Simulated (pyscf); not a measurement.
## Multi-bond step: HO–In (SMILES [OH][In]) [singlet] + HO–SiH₃ (SMILES O[SiH3]) -> HO–SiH₂–O–In (SMILES O[SiH2][O][In]) [singlet] + H₂ (SMILES [H][H])

Gas phase, singlet surface, charge 0. Bonds broken: In1–O4, O2–H3, Si5–H7. Bonds formed: In1–O2, H3–H7, O4–Si5. PySCF, gas phase, ωB97X-D3(BJ)/def2-SVP geometries.

Transition state (Å):

```xyz
9

In    -1.0479     0.6673     2.3605
O     -0.6032    -0.7831     0.7512
H     -0.3539    -1.6155    -0.0878
O     -1.0396     1.5523     0.1947
Si    -0.6478     0.0672    -0.7257
H     -1.1679     2.3845    -0.2706
H     -0.2450    -1.6808    -1.1485
H     -1.8338    -0.0029    -1.6199
H      0.6021     0.5053    -1.4018
```

One imaginary mode, 1502i cm⁻¹; descent along it reached the two sides named, in the forms told below.

```json
[
 {"bond": "In1–O4", "change": "breaks", "reactant side (Å)": "2.181", "saddle": "2.340", "product side": "2.7"},
 {"bond": "O2–H3", "change": "breaks", "reactant side (Å)": "0.964", "saddle": "1.208", "product side": "2.404"},
 {"bond": "Si5–H7", "change": "breaks", "reactant side (Å)": "1.536", "saddle": "1.843", "product side": "4.3"},
 {"bond": "In1–O2", "change": "forms", "reactant side (Å)": "2.298", "saddle": "2.212", "product side": "2.116"},
 {"bond": "H3–H7", "change": "forms", "reactant side (Å)": "2.215", "saddle": "1.068", "product side": "0.763"},
 {"bond": "O4–Si5", "change": "forms", "reactant side (Å)": "1.928", "saddle": "1.791", "product side": "1.709"}
]
```

Electronic energies relative to the separated reactants (kcal/mol):

| level | barrier | reaction energy | reverse barrier |
|---|---|---|---|
| ωB97X-D3(BJ)/def2-TZVP | 2.5 | -34.1 | 36.6 |
| PBE/def2-TZVP | 2.6 | -28.2 | 30.8 |
| r²SCAN/def2-TZVP | 0.7 | -32.4 | 33.2 |
| B3LYP-D3(BJ)/def2-TZVP | 5.7 | -30.9 | 36.6 |
| PBE0-D3(BJ)/def2-TZVP | 2.3 | -29.8 | 32.1 |
| M06-2X/def2-TZVP | 3.3 | -34.5 | 37.8 |
| ωB97M-D3(BJ)/def2-TZVP | 5.4 | -30.5 | 36.0 |
| HF/def2-TZVP | 24.6 | -27.4 | 52.0 |

With ωB97M-D3(BJ)/def2-TZVP energies and thermal terms (ideal gas, 1 atm, RRHO with modes under 100 cm⁻¹ raised to 100, one conformer, R ln 2 for chiral ones without a mode under 150 cm⁻¹), in kcal/mol:

```csv
T (K),ΔH‡,ΔG‡,ΔH,ΔG
298,4.1,16.6,-32.6,-29.6
600,4.2,29.3,-31.6,-26.9
900,4.8,41.8,-30.8,-24.8
1200,5.5,54.0,-30.2,-22.9
```

On the reactant side the descent ends in an adduct with a In–O, O–Si contact, 19.5 kcal/mol under the separated species and 22.0 kcal/mol under the saddle at ωB97X-D3(BJ)/def2-TZVP. On the product side the descent ends in a loose pair of HO–SiH₂–O–In and H₂, 1.0 kcal/mol under the separated species and 37.7 kcal/mol under the saddle at ωB97X-D3(BJ)/def2-TZVP. What is counted as formed (In–O, O–Si) is already present as a longer contact in the reactant adduct; forming that adduct is a step of its own. At the saddle there is also a short H–Si contact that neither side keeps. In HO–SiH₂–O–In [singlet] the hydroxyl O stays near In (2.7 Å), as a weak dative O–In contact. One saddle was located; it need not be the lowest between these sides. Elements past Kr carry the def2 core potentials, without spin-orbit coupling.
